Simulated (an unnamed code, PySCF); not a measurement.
System: ethoxy(trimethyl)silane, C5H14OSi (charge 0, singlet). 
Structure (B3LYP-D3(BJ)/def2-TZVP (unnamed code) minimum search):
```
Si
O 1 1.6574
C 2 1.4187 1 124.93
H 3 1.0969 2 110.04 1 59.03
H 3 1.0969 4 107.32 2 119.73
C 3 1.5150 4 110.02 5 119.70
H 6 1.0909 3 110.39 4 61.14
H 6 1.0909 7 108.27 3 -120.94
H 6 1.0922 7 108.60 8 -117.75
C 1 1.8657 2 105.27 3 180.00
H 10 1.0918 1 110.90 2 -59.93
H 10 1.0918 11 107.90 1 -121.64
H 10 1.0926 11 107.99 12 -116.50
C 1 1.8753 2 110.18 3 60.32
H 14 1.0923 1 111.10 2 57.26
H 14 1.0925 15 107.89 1 122.79
H 14 1.0929 15 107.82 16 115.68
C 1 1.8753 2 110.18 3 -60.32
H 18 1.0923 1 111.10 2 -57.26
H 18 1.0925 19 107.89 1 -122.79
H 18 1.0929 19 107.82 20 -115.68
```
Charge 0, spin multiplicity 1.


Quantity: enthalpy of formation at 298 K (from the atomisation energy, B3LYP-D3(BJ)/def2-TZVP harmonic zero-point and thermal terms from PySCF, and the atoms' enthalpies of formation in the G2/97 table, which holds older values for B and Si; no spin-orbit terms, and no core term in the frozen-core levels), in kJ/mol. Valence correlation only, unless marked. UHF or UKS for open shells. No spin-orbit coupling. Non-relativistic. The coupled-cluster limit lacks core correlation, which all-electron functionals hold. CBS marks a two-point X^-3 extrapolation of the correlation energy; Hartree-Fock from the larger set. The bracket is a focal-point correction in the basis named.

```csv
level,program,enthalpy of formation at 298 K (kJ/mol)
HF/cc-pV(T+d)Z,unnamed code,1504.9
PBE/def2-TZVPD,unnamed code,-531.0
```

What does RI-MP2/CBS(aug-cc-pV(T+d)Z,aug-cc-pV(Q+d)Z)+[CCSD(T)-MP2]/aug-cc-pV(T+d)Z (unnamed code) give?

-493.0 kJ/mol
